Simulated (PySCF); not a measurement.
# One shape, several levels: singlet [C2F3]+

Aim: a comparison of 6 runs (B3LYP/aug-cc-pVDZ, BHLYP/aug-cc-pVDZ, CAM-B3LYP/aug-cc-pVDZ, M06-2X/aug-cc-pVDZ, PBE0/aug-cc-pVDZ, CCSD(T)/aug-cc-pVDZ) of singlet [C2F3]+. 

Program for the calculation: PySCF 2.14.0.

7 further runs of the same task are left out: 7 that didn't finish.

**1. Starting point**

[C2F3]+ has 5 atoms, charge +1, and is taken as a singlet. As SMILES of the parent species, `F[C]=C(F)F`. Geometry: relaxed at PBE0-D4/def2-TZVP. That shape belongs to the parent species and isn't relaxed for this state.

Bond lengths: F1–C2 1.297 Å, C2–C3 1.311 Å, C3–F4 1.317 Å, C3–F5 1.311 Å. Angles: F1–C2–C3 129.8°, C2–C3–F4 124.9°, C2–C3–F5 123.2°, F4–C3–F5 111.9°.

**2. A single-point energy at B3LYP/aug-cc-pVDZ (run 1)**

File run.py:

```python
from pyscf import gto, dft

mol = gto.M(
    atom='''
F      0.577720    -1.033470     1.511080
C      0.506940     0.038840     0.785720
C     -0.126500     0.247860    -0.343200
F     -0.848620    -0.650470    -0.980670
F     -0.109540     1.397240    -0.972920
''',
    charge=1,
    basis='aug-cc-pvdz',
    verbose=3,
    spin=0,
    max_memory=1860,
)

mf = dft.RKS(mol, xc='b3lyp')
mf.grids.level = 5
mf.conv_tol = 1e-10
mf.kernel()
if not mf.converged:
    mf = mf.newton().run(mf.mo_coeff, mf.mo_occ)

e_final = mf.e_tot
print(f'total energy: {e_final:.8f} hartree')
```

Started as:

```
$ OMP_NUM_THREADS=1 python run.py
```

Standard output:

```text
converged SCF energy = -375.208556029694
total energy: -375.20855603 hartree
```

Wall time 62 s (1 thread of Intel Xeon at 2.50GHz (Skylake/Cascade Lake), shared host); peak memory 0.61 GiB.

**3. The energy at BHLYP/aug-cc-pVDZ (run 2)**

File run.py:

```python
from pyscf import gto, dft

mol = gto.M(
    atom='''
F        0.577720      -1.033470       1.511080
C        0.506940       0.038840       0.785720
C       -0.126500       0.247860      -0.343200
F       -0.848620      -0.650470      -0.980670
F       -0.109540       1.397240      -0.972920
''',
    charge=1,
    verbose=3,
    basis='aug-cc-pvdz',
    spin=0,
    max_memory=1860,
)

mf = dft.RKS(mol, xc='bhandhlyp')
mf.grids.level = 5
mf.conv_tol = 1e-10
mf.kernel()
if not mf.converged:
    mf = mf.newton().run(mf.mo_coeff, mf.mo_occ)

energy = mf.e_tot
print('E(%s) = %.9f' % ('BHLYP', energy))
```

Started as:

```
$ OMP_NUM_THREADS=1 python run.py
```

Standard output:

```text
converged SCF energy = -375.042770394384
E(BHLYP) = -375.042770394
```

It took 71 s on 1 thread of Intel Xeon at 2.50GHz (Skylake/Cascade Lake), shared host; peak memory 0.61 GiB.

Runs 3 to 5 aren't shown in full; the table further down has their settings and results.

**4. The energy at CCSD(T)/aug-cc-pVDZ (run 6)**

File calc.py:

```python
from pyscf import gto, scf, cc

mol = gto.M(
    atom='''
F      1.091733    -1.952975     2.855527
C      0.957978     0.073397     1.484796
C     -0.239050     0.468388    -0.648554
F     -1.603659    -1.229210    -1.853198
F     -0.207001     2.640401    -1.838552
''',
    charge=1,
    basis='aug-cc-pvdz',
    spin=0,
    verbose=3,
    max_memory=1860,
    unit='bohr',
)

mf = scf.RHF(mol)
mf.conv_tol = 1e-10
mf.kernel()
if not mf.converged:
    mf = mf.newton().run(mf.mo_coeff, mf.mo_occ)

mycc = cc.CCSD(mf, frozen=5)
mycc.kernel()
e_t = mycc.ccsd_t()
e_final = mycc.e_tot + e_t
print(f'total energy: {e_final:.8f} hartree')
```

Started as:

```
$ OMP_NUM_THREADS=1 python calc.py
```

Standard output:

```text
converged SCF energy = -373.525333088856
E(CCSD) = -374.3844928845629  E_corr = -0.8591597957070897
CCSD(T) correction = -0.0316532547371219
total energy: -374.41614614 hartree
```

It took 6.9 min on 1 thread of Intel Xeon at 2.50GHz (Skylake/Cascade Lake), shared host; peak memory 1.5 GiB.

**5. All runs side by side**

```csv
run,level,integration grid,frozen core orbitals,energy (Eh),HOMO energy (eV),LUMO energy (eV),HOMO–LUMO gap (eV),wall time
1,B3LYP/aug-cc-pVDZ,5,–,-375.208556,-16.02,-14.69,1.32,62 s
2,BHLYP/aug-cc-pVDZ,5,–,-375.042770,-17.80,-13.23,4.57,71 s
3,CAM-B3LYP/aug-cc-pVDZ,5,–,-375.098631,-17.73,-13.18,4.55,97 s
4,M06-2X/aug-cc-pVDZ,5,–,-375.082019,-17.74,-13.24,4.50,72 s
5,PBE0/aug-cc-pVDZ,5,–,-374.839508,-16.23,-14.41,1.82,64 s
6,CCSD(T)/aug-cc-pVDZ,–,5,-374.416146,-20.01,-9.92,10.10,6.9 min
```

**6. What came out**

| quantity | value |
| --- | --- |
| run 6: total energy | -374.41615 Eh |
| run 6: HOMO energy (Hartree–Fock orbitals) | -20.01 eV |
| run 6: LUMO energy (Hartree–Fock orbitals) | -9.92 eV |
| run 6: HOMO–LUMO gap (Hartree–Fock orbitals) | 10.10 eV |
| run 6: correlation energy (5 core orbitals frozen) | -890.8 mEh |
| run 6: (T) correction | -31.65 mEh |
| run 6: T1 diagnostic | 0.025 |

What this shows: Over runs 1, 2, 3, 4, 5 the HOMO–LUMO gap runs from 1.32 eV (B3LYP/aug-cc-pVDZ) to 4.57 eV (BHLYP/aug-cc-pVDZ). Totals of different functionals can't be ranked against each other. All runs together took 13 min, the longest 6.9 min.
